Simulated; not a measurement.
# Nudged elastic band run: BClH4O

Input file:

```yaml
crystal:
  periodic: [false, false, false]
  atoms:
    - { symbol: B, position_ang: [-0.043692, -0.532584, 0.128499] }
    - { symbol: O, position_ang: [-0.046421, -0.767843, 1.449092] }
    - { symbol: H, position_ang: [-0.931805, -0.754815, 1.840564] }
    - { symbol: H, position_ang: [0.996757, -0.517572, -0.468782] }
    - { symbol: Cl, position_ang: [-1.561706, -0.248236, -0.748264] }
    - { symbol: H, position_ang: [-0.348508, 2.617816, 0.666306] }
    - { symbol: H, position_ang: [0.107475, 2.464533, 1.253184] }
basis:
  gaussian: { orbitals: def2-SVP }
hamiltonian:
  xc: r2scan
neb:
  order_check: false
  images: 7
  f_tol: 0.05
  max_iterations: 60
  final_atoms:
    - { symbol: B, position_ang: [0.03037356, 0.41480578, -0.04777432] }
    - { symbol: O, position_ang: [-0.08764084, 0.2996828, 1.61165354] }
    - { symbol: H, position_ang: [-0.494048, -0.56542031, 1.79840561] }
    - { symbol: H, position_ang: [0.81620971, -0.46124617, -0.32024729] }
    - { symbol: Cl, position_ang: [-1.69817369, 0.0549423, -0.60322898] }
    - { symbol: H, position_ang: [0.35941837, 1.56646501, -0.20844984] }
    - { symbol: H, position_ang: [-0.7540391, 0.95206959, 1.89024027] }
  initial_path:
    images:
      - { positions_ang: [[-0.043692, -0.532584, 0.128499], [-0.046421, -0.767843, 1.449092], [-0.931805, -0.754815, 1.840564], [0.996757, -0.517572, -0.468782], [-1.561706, -0.248236, -0.748264], [-0.348508, 2.617816, 0.666306], [0.107475, 2.464533, 1.253184]] }
      - { positions_ang: [[-0.03507663, -0.40338266, 0.09759126], [-0.03510823, -0.57187502, 1.52795954], [-0.92749814, -0.62632662, 1.90806006], [1.00214933, -0.39999966, -0.50017971], [-1.57726673, -0.18621445, -0.79074289], [-0.30271238, 2.31277503, 0.61220853], [0.04761279, 2.13632238, 1.26570221]] }
      - { positions_ang: [[-0.02646127, -0.27418131, 0.06668353], [-0.02379546, -0.37590705, 1.60682708], [-0.92319129, -0.49783825, 1.97555612], [1.00754166, -0.28242731, -0.53157742], [-1.59282746, -0.1241929, -0.83322179], [-0.25691676, 2.00773406, 0.55811107], [-0.01224943, 1.80811176, 1.27822042]] }
      - { positions_ang: [[-0.0178459, -0.14497997, 0.03577579], [-0.01248268, -0.17993907, 1.68569461], [-0.91888443, -0.36934987, 2.04305218], [1.01293399, -0.16485497, -0.56297514], [-1.60838819, -0.06217135, -0.87570068], [-0.21112114, 1.70269308, 0.5040136], [-0.07211164, 1.47990115, 1.29073863]] }
      - { positions_ang: [[-0.00923054, -0.01577863, 0.00486806], [-0.00116991, 0.01602891, 1.76456215], [-0.91457758, -0.2408615, 2.11054825], [1.01832631, -0.04728263, -0.59437285], [-1.62394892, -0.0001498, -0.91817958], [-0.16532552, 1.39765211, 0.44991613], [-0.13197385, 1.15169053, 1.30325684]] }
      - { positions_ang: [[0.00067049, 0.09186747, -0.00829254], [-0.02278765, 0.08694238, 1.726335], [-0.80944518, -0.3220012, 2.03251259], [0.96779716, -0.15077351, -0.52584146], [-1.64250511, 0.01362322, -0.83944193], [-0.03413955, 1.43985534, 0.28532464], [-0.28749016, 1.1017853, 1.4500027]] }
      - { positions_ang: [[0.01057151, 0.19951358, -0.02145313], [-0.04440538, 0.15785585, 1.68810785], [-0.70431279, -0.4031409, 1.95447693], [0.91726801, -0.2542644, -0.45731007], [-1.6610613, 0.02739625, -0.76070428], [0.09704643, 1.48205856, 0.12073315], [-0.44300648, 1.05188006, 1.59674855]] }
      - { positions_ang: [[0.02047254, 0.30715968, -0.03461372], [-0.06602311, 0.22876933, 1.6498807], [-0.5991804, -0.48428061, 1.87644127], [0.86673886, -0.35775528, -0.38877868], [-1.6796175, 0.04116928, -0.68196663], [0.2282324, 1.52426178, -0.04385835], [-0.59852279, 1.00197483, 1.74349441]] }
      - { positions_ang: [[0.03037356, 0.41480578, -0.04777432], [-0.08764084, 0.2996828, 1.61165354], [-0.494048, -0.56542031, 1.79840561], [0.81620971, -0.46124617, -0.32024729], [-1.69817369, 0.0549423, -0.60322898], [0.35941837, 1.56646501, -0.20844984], [-0.7540391, 0.95206959, 1.89024027]] }
```

Command:

```bash
$ dft run input.yaml --threads 1 --pin off --max-ram 2048MiB --backend cpu --events-out ev --progress --plain --runs-dir out
```

Output, in part (warnings, iteration lines, the closing report on the highest movable image, with atoms numbered from 0):

```
NEB end point (image 0): max|allowed force component| = 1.946e-2 eV/Å (the criterion of neb.relax_end_points is 1.000e-2)
NEB end point (image 8): max|allowed force component| = 1.881e-2 eV/Å (the criterion of neb.relax_end_points is 1.000e-2)
NEB iter   1: max|band force component| = 4.364e0 eV/Å  barrier→ = 3.2708 eV  barrier← = 2.5106 eV  Δτ_max = 0.2000 Å  (233 SCF iters)
NEB iter   2: max|band force component| = 3.079e0 eV/Å  barrier→ = 2.0392 eV  barrier← = 1.2790 eV  Δτ_max = 0.2000 Å  (232 SCF iters)
NEB iter   3: max|band force component| = 4.147e0 eV/Å  barrier→ = 1.9062 eV  barrier← = 1.1460 eV  Δτ_max = 0.0989 Å  (212 SCF iters)
NEB iter   4: max|band force component| = 1.493e0 eV/Å  barrier→ = 1.6054 eV  barrier← = 0.8452 eV  Δτ_max = 0.1966 Å  (205 SCF iters)
NEB iter   5: max|band force component| = 1.112e0 eV/Å  barrier→ = 1.6724 eV  barrier← = 0.9122 eV  Δτ_max = 0.1969 Å  (198 SCF iters)
NEB iter   6: max|band force component| = 9.313e-1 eV/Å  barrier→ = 1.6440 eV  barrier← = 0.8837 eV  CI = image 4  Δτ_max = 0.1639 Å  (195 SCF iters)
NEB iter   7: max|band force component| = 9.866e-1 eV/Å  barrier→ = 1.7593 eV  barrier← = 0.9991 eV  CI = image 4  Δτ_max = 0.0576 Å  (200 SCF iters)
NEB iter   8: max|band force component| = 2.380e-1 eV/Å  barrier→ = 1.7532 eV  barrier← = 0.9930 eV  CI = image 4  Δτ_max = 0.0345 Å  (198 SCF iters)
NEB iter   9: max|band force component| = 1.037e-1 eV/Å  barrier→ = 1.7536 eV  barrier← = 0.9934 eV  CI = image 4  Δτ_max = 0.0086 Å  (198 SCF iters)
NEB iter  10: max|band force component| = 5.481e-2 eV/Å  barrier→ = 1.7525 eV  barrier← = 0.9923 eV  CI = image 4  Δτ_max = 0.0140 Å  (191 SCF iters)
NEB iter  11: max|band force component| = 2.466e-2 eV/Å  barrier→ = 1.7522 eV  barrier← = 0.9920 eV  CI = image 4  Δτ_max = 0.0000 Å  (367 SCF iters)
Total energy: -15302.70242529 eV, -562.3639415853 hartree
Atom 0 at    -0.060118     0.237562     0.123245 Å, force    -0.006042    -0.008877    -0.008506 eV/Å
Atom 1 at    -0.050712    -0.125699     1.636587 Å, force    -0.024760     0.014270     0.001057 eV/Å
Atom 2 at    -0.967585    -0.309016     1.898958 Å, force     0.013198    -0.014179     0.004540 eV/Å
Atom 3 at     0.966837    -0.043927    -0.432379 Å, force     0.003818     0.002537    -0.000361 eV/Å
Atom 4 at    -1.619408    -0.169205    -0.687368 Å, force     0.002298     0.003318     0.001319 eV/Å
Atom 5 at    -0.034641     1.581343     0.333880 Å, force     0.001334    -0.007355     0.008088 eV/Å
Atom 6 at    -0.062273     1.090241     1.247675 Å, force     0.010155     0.010286    -0.006137 eV/Å
Dipole moment:    -0.100106     0.205892     0.412649 e Å
```

The forces met the threshold. A vibrational analysis at the climbing image gives one clearly imaginary mode, 1290i cm⁻¹: a first-order saddle point. The orbitals stay closed-shell, which can raise the energy where a bond breaks towards radicals; this wasn't checked here.

Final band (atoms are numbered from 1 in the order of the input):

| image | path coordinate (Å) | energy (kcal/mol) | H6–H7 (Å) | B1–H6 (Å) | O2–H7 (Å) |
| --- | --- | --- | --- | --- | --- |
| 0 | 0.00 | 0.0 | 0.76 | 3.21 | 3.24 |
| 1 | 0.57 | 0.4 | 0.76 | 2.82 | 2.77 |
| 2 | 1.15 | 3.5 | 0.76 | 2.35 | 2.32 |
| 3 | 1.72 | 16.8 | 0.78 | 1.82 | 1.85 |
| 4 | 2.30 | 40.4 | 1.04 | 1.36 | 1.28 |
| 5 | 2.80 | 25.8 | 1.59 | 1.23 | 0.99 |
| 6 | 3.29 | 18.5 | 2.17 | 1.21 | 0.97 |
| 7 | 3.79 | 17.8 | 2.32 | 1.21 | 0.97 |
| 8 | 4.28 | 17.5 | 2.45 | 1.21 | 0.97 |

Time of the run: 3.8 min on 1 thread of Arm Neoverse V1, with other jobs on the host, peak memory 0.12 GiB.
